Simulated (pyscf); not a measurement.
## Elimination: HO–PH–OH (SMILES OPO) → O=PH (SMILES O=P) + H₂O (SMILES O)

Gas phase, singlet surface, charge 0. Bonds broken: O1–H4, P2–O3. Bonds formed: O3–H4. PySCF, gas phase, ωB97X-D3(BJ)/def2-SVP geometries. MP2 and CC: frozen core, UHF for open shells. ΔMP2 is the change of the MP2 total energy from the triple- to the quadruple-zeta basis.

Transition state (Å):

```xyz
6

O     -2.0172     0.4987     0.7686
P     -0.5306     0.0275     0.8739
O     -0.7554    -0.1457    -1.0223
H     -1.7432     0.1930    -0.5491
H     -0.5848    -1.4195     0.9622
H     -0.3700     0.6017    -1.5069
```

One imaginary mode, 1326i cm⁻¹; descent along it reached the two sides named, in the forms told below.

```json
[
 {"bond": "O1–H4", "change": "breaks", "reactant side (Å)": "0.967", "saddle": "1.380", "product side": "2.8"},
 {"bond": "P2–O3", "change": "breaks", "reactant side (Å)": "1.666", "saddle": "1.917", "product side": "2.358"},
 {"bond": "O3–H4", "change": "forms", "reactant side (Å)": "2.7", "saddle": "1.146", "product side": "0.970"}
]
```

Electronic energies relative to one minimum of the reactant, a conformer slightly higher in energy at ωB97X-D3(BJ) than the one that the descent reaches (eV):

```
level                             barrier  reaction energy  reverse barrier
--------------------------------  -------  ---------------  ---------------
ωB97X-D3(BJ)/def2-TZVP               1.90            +1.82             0.08
PBE/def2-TZVP                        1.61            +1.66            -0.05
r²SCAN/def2-TZVP                     1.77            +1.81            -0.04
B3LYP-D3(BJ)/def2-TZVP               1.81            +1.66             0.15
PBE0-D3(BJ)/def2-TZVP                1.82            +1.86            -0.04
M06-2X/def2-TZVP                     1.89            +1.86             0.03
ωB97M-D3(BJ)/def2-TZVP               1.84            +1.72             0.12
HF/def2-TZVP                         2.41            +1.76             0.65
MP2/def2-QZVPP                       1.83            +1.62             0.21
CCSD/def2-TZVPP                      1.98            +1.63             0.35
CCSD(T)/def2-TZVPP                   1.87            +1.58             0.29
CCSD(T)/def2-TZVPP + ΔMP2(QZVPP)     1.88            +1.60             0.29
```

With CCSD(T)/def2-TZVPP + ΔMP2(QZVPP) energies and thermal terms (ideal gas, 1 atm, RRHO with modes under 100 cm⁻¹ raised to 100, one conformer, R ln 2 for rigid chiral ones), in eV:

| T (K) | ΔH‡ | ΔG‡ | ΔH | ΔG |
|---|---|---|---|---|
| 298 | 1.73 | 1.74 | +1.46 | +1.00 |
| 600 | 1.71 | 1.75 | +1.45 | +0.53 |
| 900 | 1.69 | 1.78 | +1.41 | +0.08 |
| 1200 | 1.67 | 1.81 | +1.37 | -0.36 |

On the product side the descent ends in a bound adduct, 0.43 eV under the separated species and 0.52 eV under the saddle at ωB97X-D3(BJ)/def2-TZVP. At PBE, r²SCAN, PBE0-D3(BJ) the saddle lies under the separated products, which points to a path from their complex (located at ωB97X-D3(BJ) alone), and parting the products costs more than the saddle. This is the saddle that the search found; another between the same sides may lie lower. The CCSD(T) − MP2 part came from the unnamed code, without density fitting, on the same reference.
